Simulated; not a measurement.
# Molecular dynamics of BH4NO

Input file:

```yaml
crystal:
  periodic: [false, false, false]
  atoms:
    - { symbol: B, position_ang: [0.0371, 0.6176, 0.3561] }
    - { symbol: O, position_ang: [-0.139, -1.0825, 0.7183] }
    - { symbol: "N", position_ang: [-0.2109, 0.4391, -0.9382] }
    - { symbol: H, position_ang: [-0.3255, -0.8328, -0.5244] }
    - { symbol: H, position_ang: [0.2797, 1.3404, 1.2232] }
    - { symbol: H, position_ang: [0.7063, -1.4884, 0.9188] }
    - { symbol: H, position_ang: [-0.3478, 1.0065, -1.7538] }
magnetization:
  spin_polarized: true
basis:
  gaussian: { orbitals: def2-SVP }
hamiltonian:
  xc: b3lyp
  dispersion: d4
md:
  timestep: 0.5
  n_steps: 150
  ensemble: nve
  temperature: 1000.0
  initial_velocities: maxwell_boltzmann
  seed: 13205
```

Command:

```bash
$ dft run input.yaml --threads 1 --pin off --max-ram 2048MiB --backend cpu --events-out ev --progress --plain --runs-dir out
```

It starts from a rough guess of a transition structure, not a stationary point.

Output, in part (step lines, the closing report, with atoms numbered from 0):

```
md step     0: t =     0.00 fs  T =  1000.0 K  F+E_penalty+E_count = -4275.04358444 eV  E_kin = 0.646300 eV  conserved = -4274.39728444 eV  (28 SCF iters)
[... lines left out ...]
Total energy: -4276.17397167 eV, -157.1464949642 hartree
Atom 0 at    -0.338407     0.384629     0.424283 Å, force     2.079531    -1.928231    -0.499872 eV/Å
Atom 1 at     0.063555    -0.920610     0.772394 Å, force     0.153768    -1.422781     1.772603 eV/Å
Atom 2 at    -0.123367     0.437146    -0.998696 Å, force    -2.177862     4.974499     2.719207 eV/Å
Atom 3 at     0.179665    -0.374858    -1.291187 Å, force     2.086430    -5.761969    -1.703005 eV/Å
Atom 4 at    -0.527004     1.222097     1.353084 Å, force    -0.269039    -0.631346    -1.291259 eV/Å
Atom 5 at     0.498670    -1.826094     0.873599 Å, force    -1.211600     2.812091    -0.403995 eV/Å
Atom 6 at    -0.242915     0.960605    -1.820849 Å, force    -0.661227     1.957737    -0.593679 eV/Å
Dipole moment:     0.143680    -0.271336    -0.306670 e Å
```

The steps, from the saved trajectory:

```
time (fs)  T (K)  potential energy less start (eV)  conserved less start (meV/atom)
      0.0   1000                             0.000                             0.00
      2.5   1148                            -0.094                             0.21
      5.0   1807                            -0.526                            -0.62
      7.5   1917                            -0.589                             0.50
     10.0   2793                            -1.162                            -0.46
     12.5   2906                            -1.231                             0.17
     15.0   3941                            -1.911                            -1.44
     17.5   3143                            -1.379                             0.78
     20.0   4108                            -2.013                            -0.66
     22.5   3924                            -1.891                            -0.20
     25.0   3660                            -1.729                            -1.42
     27.5   2540                            -0.997                            -0.35
     30.0   2530                            -0.989                            -0.06
     32.5   2686                            -1.090                            -0.06
     35.0   2917                            -1.246                            -0.96
     37.5   2763                            -1.148                            -1.28
     40.0   1790                            -0.510                             0.10
     42.5   1425                            -0.273                             0.23
     45.0   1802                            -0.526                            -1.09
     47.5   2665                            -1.086                            -1.34
     50.0   3434                            -1.574                            -0.09
     52.5   4240                            -2.097                            -0.39
     55.0   3781                            -1.804                            -1.02
     57.5   3209                            -1.437                            -1.28
     60.0   3011                            -1.298                             0.23
     62.5   3989                            -1.939                            -0.98
     65.0   3054                            -1.324                             0.46
     67.5   2968                            -1.278                            -0.82
     70.0   2563                            -1.008                             0.23
     72.5   3357                            -1.530                            -1.00
     75.0   2753                            -1.130                             0.42
```

The run went to its last step. The conserved energy stayed within 1.9 meV per atom of its start (net change 0.42 meV per atom), so the integration is sound. The system heated up, since it started high on the potential surface and ran downhill. A run of 0.075 ps of so small a system gives no equilibrium averages. The orbitals stay closed-shell, which can raise the energy where a bond breaks towards radicals; this wasn't checked here.

The step under study would form O2–H4 and break B1–O2, N3–H4. These pairs go: O2–H4 1.28 → 2.14 Å, B1–O2 1.75 → 1.41 Å, N3–H4 1.34 → 0.91 Å. In the last frame they stand as before the step (other bonds may differ from the relaxed reactants and products). It ends as one piece, BH4NO. Pairs count as bonded within 1.25 times the sum of covalent radii (0.12 Å more for H–H).

Last frame:

```xyz
7
Properties=species:S:1:pos:R:3
B -0.338 0.385 0.424
O 0.064 -0.921 0.772
N -0.123 0.437 -0.999
H 0.180 -0.375 -1.291
H -0.527 1.222 1.353
H 0.499 -1.826 0.874
H -0.243 0.961 -1.821
```

The run took 5.8 min on 1 thread of Arm Neoverse V2, with other jobs on the host, peak memory 0.13 GiB.
